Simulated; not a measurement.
A made-up structure of C₂H₄OS, closed shell:

```xyz
8
angstrom
O -0.7034 1.6703 -0.7415
C -0.6633 0.3982 -0.3062
C 0.4297 -0.2907 0.0196
S 0.3252 -1.9976 0.4096
H 0.1916 2.0230 -0.7932
H -1.5024 1.9216 -1.2308
H 1.4159 0.1615 -0.0506
H 0.6575 -1.9243 1.7122
```

It is relaxed with PBE-D4/def2-SVP and then PBE0-D4/def2-TZVP. Atoms count as bonded within 1.22 times the sum of their covalent radii (H–H: 0.88 Å). The end point is not checked to be a true minimum.

**Question.** Does its bonding change? (Judge from chemistry; the calculation decides.)

**Answer.** By the calculation: Yes. Formed: C2–S4; broken: O1–C2.

Where it ends: The first stage lowers the energy by 1.63 eV in 24 steps. It ends as a complex of C₂H₂S ([C]1[CH][SH]1) + H₂O:
O1  (-1.451, 1.398, -0.869)
C2  (1.137, -0.009, -0.683)
C3  (1.435, -0.469, 0.493)
S4  (-0.043, -1.383, 0.103)
H5  (-1.409, 2.353, -0.793)
H6  (-0.576, 1.134, -1.195)
H7  (2.063, -0.497, 1.365)
H8  (-1.004, -0.565, 0.598)
(Å)

Labels in which every atom is bracketed show which atoms are joined, not bond orders.

For scale, one of the runs: PBE0-D4/def2-TZVP relaxation, 154 basis functions, launched by `dft run in.yaml --threads 2 --pin off --events-out ev --progress --plain --max-ram 4352MiB`. The run took about 2.8 min on 2 CPU threads of an Arm Neoverse V2 (shared host).
